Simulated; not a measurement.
Born–Oppenheimer molecular dynamics of C₃H₄F₂O (10 atoms, charge 0, multiplicity 1). It starts at the highest image of a converged band. Of that band: The profile has 2 maxima (images 1, 5) with wells between them (image 3): this band takes more than one step, which may be the mechanism or a detour left from its start path. Neighbouring images differ by up to 2.7 eV, so the band resolves the path poorly. A vibrational analysis at the climbing image gives one clearly imaginary mode, 1197i cm⁻¹: a first-order saddle point.

Theory: RKS revPBE-D4/6-31G.

```yaml
ensemble: NVE (velocity Verlet)
time_step: 0.5 fs
steps_asked: 200
starting_velocities_drawn_for: 300 K
seed: 8478
```

First frame:

```xyz
10
Properties=species:S:1:pos:R:3
F -0.438 -1.624 1.906
C -0.550 -0.402 1.140
C -0.145 -0.591 -0.269
O 1.552 0.217 -0.753
C 0.168 0.652 -1.035
F -0.178 0.643 -2.410
H -1.623 -0.103 1.131
H 0.018 0.384 1.676
H 1.257 -0.893 -0.743
H 0.023 1.665 -0.640
```

How far do the bonds stretch over the last three quarters of this one trajectory? (Pairs bonded in most of those frames.)


```tsv
bond	mean (Å)	spread (Å)	shortest	longest
F1–C2	1.482	0.065	1.38	1.60
C2–C3	1.520	0.025	1.47	1.56
C2–H7	1.108	0.008	1.09	1.12
C2–H8	1.105	0.006	1.09	1.12
C3–O4	1.577	0.131	1.37	1.78
C3–C5	1.510	0.043	1.44	1.59
C3–H9	1.167	0.099	0.97	1.34
O4–C5	1.463	0.098	1.28	1.60
C5–F6	1.445	0.081	1.31	1.59
C5–H10	1.098	0.011	1.07	1.12
```

Mean temperature of the second half: 1496 K. The conserved energy stayed within 0.67 meV per atom of its start (net change -0.5 meV per atom), so the integration is sound. The system heated up, since it started high on the potential surface and ran downhill. A run of 0.1 ps of so small a system gives no equilibrium averages. The orbitals stay closed-shell, which can raise the energy where a bond breaks towards radicals; this wasn't checked here. Limits of this set-up: no polarisation functions.

Run time: 9.1 min on 1 thread of Arm Neoverse V1, on a shared host, peak memory 0.11 GiB.
